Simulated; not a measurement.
Two isomers of C4H6S: A = `C=C1CCS1`, B = `C#CCCS`.

Calculated with an electronic-structure code (gas phase, PBE0-D4/def2-TZVP geometries, no zero-point term in ΔE). CCSD(T)/CBS is the MP2 limit (def2-TZVPP, def2-QZVPP) plus CCSD(T) − MP2 in def2-TZVPP, frozen cores. Functionals use def2-TZVPP. Each species was taken in one conformer, which may not be the lowest.

A:

```xyz
11

C    -0.401    0.957   -1.708
C     0.035    0.216   -0.702
C    -0.399    0.073    0.735
C     0.669   -0.968    1.117
S     1.345   -0.958   -0.583
H     0.055    0.918   -2.690
H    -1.238    1.631   -1.567
H    -0.322    1.004    1.301
H    -1.421   -0.301    0.835
H     0.280   -1.943    1.407
H     1.396   -0.630    1.855
```

B:

```xyz
11

C     0.5460    0.0038   -2.2182
C     0.2120    0.4193   -1.1426
C    -0.1794    0.8894    0.1747
C     0.0527   -0.1539    1.2649
S    -0.9787   -1.6292    1.1048
H     0.8387   -0.3514   -3.1778
H    -1.2361    1.1729    0.1601
H     0.3947    1.7915    0.4166
H    -0.2106    0.2704    2.2359
H     1.1047   -0.4406    1.3010
H    -0.5439   -1.9720   -0.1195
```

**Question.** Which isomer does CCSD(T)/CBS put lower? Give the gap. (An estimate is asked.)

**Answer.** Computed: A, by 15.7 kcal/mol.

**Question.** Give E(B) − E(A) in kcal/mol with HF/def2-TZVPP, ωB97M-V, B2PLYP, PBE0-D4, PBE-D4, CCSD(T)/def2-TZVPP, CCSD/def2-TZVPP. (Best estimate.)

**Answer.** The calculation gave: HF/def2-TZVPP 12.1, ωB97M-V 17.5, B2PLYP 15.4, PBE0-D4 22.2, PBE-D4 22.1, CCSD(T)/def2-TZVPP 15.7, CCSD/def2-TZVPP 15.0. None reverses the order clearly.

**Question.** Does the order hold for the free energy at 298.15 K (harmonic terms from PBE0-D4)? (An estimate is asked.)

**Answer.** Computed: Yes: G(B) − G(A) = +12.8 kcal/mol, for one conformer each. Modes under 60 cm⁻¹, often nearly free rotors, make the harmonic entropy too high.

Largest T1 diagnostic: 0.012.

At CCSD(T), def2-SVP lies −0.8 kcal/mol from the extrapolated value and def2-TZVPP +0.1 kcal/mol. In def2-TZVPP, CCSD(T) changes the Hartree–Fock value by +3.6 kcal/mol (the triples alone add +0.7 kcal/mol) and MP2 changes it by +2.9 kcal/mol.

Wall-clock times of runs on species here (11 atoms): PBE-D4/def2-TZVPP single point (2 runs), 1.9 to 2.3 s each; CCSD(T)/def2-SVP single point (2 runs), 2.4 to 4.2 s each; B97M-V/def2-TZVPP single point (2 runs), 3.7 to 8.5 s each; MP2/def2-QZVPP single point (2 runs), 17 to 22 s each; PBE0-D4/def2-TZVP relaxation (2 runs), 16 to 28 s each; PBE0-D4/def2-TZVP vibrational analysis (2 runs), 78 s to 2.4 min each. They ran on 4 threads of Arm Neoverse V2 (where recorded). Some hosts were shared with other jobs. The program was a development build.
